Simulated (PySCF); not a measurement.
# SiNH4 (SMILES [NH][SiH3]): UCISD/STO-3G

What is the vertical ionisation energy of SiNH4 at UCISD/STO-3G? The job is set up through a Python script.

Program for the calculation: PySCF 2.14.0.

7 further runs of the same task are left out: 7 set aside as unsound or not needed.

### 1 Starting point

SiNH4 has 6 atoms, charge 0, and is taken as a doublet. As SMILES, `[NH][SiH3]`. The shape is that of a PBE0-D4/def2-TZVP optimisation.

Bond lengths: N1–Si2 1.753 Å, N1–H3 1.023 Å, Si2–H4 1.491 Å, Si2–H5 1.491 Å, Si2–H6 1.481 Å. Angles: N1–Si2–H4 110.8°, N1–Si2–H5 109.1°, N1–Si2–H6 109.3°, Si2–N1–H3 111.9°, H4–Si2–H5 108.6°, H4–Si2–H6 109.5°, H5–Si2–H6 109.5°.

### 2 A single-point energy at UCISD/STO-3G

File run.py:

```python
from pyscf import gto, ci

mol = gto.M(
    atom='''
N    0.592100  -0.835200   0.909500
Si  -0.203700   0.347600  -0.110000
H    0.922800  -1.640700   0.372700
H   -1.310600  -0.282300  -0.885500
H    0.789500   0.911800  -1.068900
H   -0.748100   1.434800   0.736200
''',
    max_memory=1860,
    verbose=3,
    spin=1,
    basis='sto-3g',
)

mf = mol.UHF()
mf.conv_tol = 1e-10
mf.kernel()
if not mf.converged:
    mf = mf.newton().run(mf.mo_coeff, mf.mo_occ)

cisd = ci.CISD(mf, frozen=6)
cisd.kernel()
energy = cisd.e_tot
print(f'total energy: {energy:.8f} hartree')
```

The run is started by

```console
OMP_NUM_THREADS=1 python run.py
```

Log:

```text
converged SCF energy = -341.626066674145  <S^2> = 0.75882792  2S+1 = 2.0088085
E(UCISD) = -341.7209862337153  E_corr = -0.09491955957056394
total energy: -341.72098623 hartree
```

It took 0.95 s on 1 thread of Arm Neoverse V1, shared host; peak memory 0.12 GiB.

### 3 The singlet cation at the same level

File run.py:

```python
from pyscf import gto, ci

mol = gto.Mole()
mol.atom = [
    ('N', (0.592100, -0.835200, 0.909500)),
    ('Si', (-0.203700, 0.347600, -0.110000)),
    ('H', (0.922800, -1.640700, 0.372700)),
    ('H', (-1.310600, -0.282300, -0.885500)),
    ('H', (0.789500, 0.911800, -1.068900)),
    ('H', (-0.748100, 1.434800, 0.736200)),
]
mol.spin = 0
mol.charge = 1
mol.verbose = 3
mol.basis = 'sto-3g'
mol.max_memory = 1860
mol.build()

mf = mol.RHF()
mf.conv_tol = 1e-10
mf.kernel()
if not mf.converged:
    mf = mf.newton().run(mf.mo_coeff, mf.mo_occ)

cisd = ci.CISD(mf, frozen=6)
cisd.kernel()
e_tot = cisd.e_tot
print('Final energy', e_tot)
```

The run is started by

```console
OMP_NUM_THREADS=1 python run.py
```

Log:

```text
converged SCF energy = -341.30181062563
E(RCISD) = -341.4149659829706  E_corr = -0.1131553573409491
Final energy -341.41496598297056
```

Run time: 0.91 s. Hardware: 1 thread of Arm Neoverse V1, shared host; peak memory 0.12 GiB.

### 4 What came out

Level: UCISD/STO-3G, 6 core orbitals frozen.

| quantity | value |
| --- | --- |
| doublet SiNH4: total energy | -341.72099 Eh |
| doublet SiNH4: dipole moment (Hartree–Fock density) | 1.58 D |
| doublet SiNH4: HOMO energy (Hartree–Fock orbitals) (highest over α and β) | -8.28 eV |
| doublet SiNH4: LUMO energy (Hartree–Fock orbitals) (lowest over α and β) | 8.35 eV |
| doublet SiNH4: correlation energy (6 core orbitals frozen) | -94.9 mEh |
| doublet SiNH4: ⟨S²⟩ of the reference determinant | 0.759 |
| singlet cation: total energy | -341.41497 Eh |
| singlet cation: HOMO energy (Hartree–Fock orbitals) | -17.97 eV |
| singlet cation: LUMO energy (Hartree–Fock orbitals) | -6.54 eV |
| singlet cation: HOMO–LUMO gap (Hartree–Fock orbitals) | 11.43 eV |
| singlet cation: correlation energy (6 core orbitals frozen) | -113.2 mEh |
| vertical ionisation energy (to the singlet cation) | 8.327 eV |

What this shows: Removing an electron at fixed nuclei costs 8.33 eV (192 kcal/mol). Only the singlet of the ionised species was computed; a triplet could lie lower. In a minimal basis such a difference can be off by several eV, whatever the method. Mulliken charges (doublet SiNH4) of the mean-field density run from -0.42 on N1 to +0.76 on Si2.
